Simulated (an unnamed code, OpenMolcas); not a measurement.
# The same job for OpenMolcas

The unnamed code runs this on [CF3]− (SMILES F[C-](F)F):

input.yaml:
```yaml
crystal:
  periodic: [false, false, false]
  atoms:
    - {symbol: F, position_ang: [-1.222100, 0.038800, 0.331900]}
    - {symbol: C, position_ang: [-0.066700, -0.100500, -0.481500]}
    - {symbol: F, position_ang: [0.670200, -1.034400, 0.293700]}
    - {symbol: F, position_ang: [0.618700, 1.096100, -0.144200]}
basis:
  gaussian:
    orbitals: STO-3G
total_charge: -1
hamiltonian:
  xc: pbe0
accuracy: high
```

```bash
$ dft run input.yaml --threads 1 --pin off --max-ram 2610MiB --events-out events.jsonl --progress --plain --runs-dir runs
```

The coordinates come from a PBE0-D4/def2-TZVPD relaxation.

Without diffuse functions such a state is poorly described.

It gives a total energy of -332.329202 Eh.

**Question.** Translate the job to OpenMolcas 26.06 as an input file of the program's own.

**Answer.** This input was run:

geom.xyz:
```
4

F     -1.222100     0.038800     0.331900
C     -0.066700    -0.100500    -0.481500
F      0.670200    -1.034400     0.293700
F      0.618700     1.096100    -0.144200
```

calc.inp:
```
* CF3 Kohn-Sham DFT

&GATEWAY
 BASLIB=$CurrDir
 COORD=geom.xyz
 BASIS=STO-3G
 GROUP=NoSym

&SEWARD
 GRIDINPUT
 Grid=UltraFine
 End of Grid

&SCF
 CHARGE=-1
 KSDFT=PBE0
 THRESHOLDS=1e-10 1e-07 1e-07 1e-05
 PRORBITALS=1 1
```

```bash
$ export MOLCAS_MEM=1860
$ pymolcas calc.inp > calc.log
```

(Basis files named in the input come from the Basis Set Exchange and aren't shown.)

Its energy is -332.329202 Eh, the same as the first but for the last digit, at most.

Wall-clock with 4 atoms in the input: unnamed code, 0.88 s, on one thread of Arm Neoverse V2. Time covers all that its run computed. The hosts were shared, and the unnamed code was a development build.
